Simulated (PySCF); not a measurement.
PySCF input:

```python
from pyscf import gto, scf, dft

mol = gto.M(
    atom='''
    O     0.00099809    0.01389308    1.14711140
    C     0.00924645    1.12452499    0.24677396
    C    -0.00831003   -1.06235820    0.31731738
    C     0.00561935    0.80061591   -1.07178213
    C    -0.00608590   -0.66131746   -0.98413576
    H     0.01719716    2.05952955    0.79186404
    H    -0.01570943   -2.02795876    0.80476096
    H    -0.01229172   -1.35150690   -1.82255693
    ''',
    basis='def2-tzvpd',
    charge=-1,
    spin=0,
    verbose=4,
)

mf = scf.RHF(mol).density_fit(auxbasis='def2-universal-jkfit')
mf.conv_tol = 1e-9
mf.max_cycle = 100
mf.max_memory = 1500
mf.kernel()
if not mf.converged:
    mf = mf.newton()
    mf.kernel(mf.make_rdm1())
mf.analyze()
```

Question: Predict the final energy.

Answer: -228.05816 Eh (HF/def2-TZVPD).
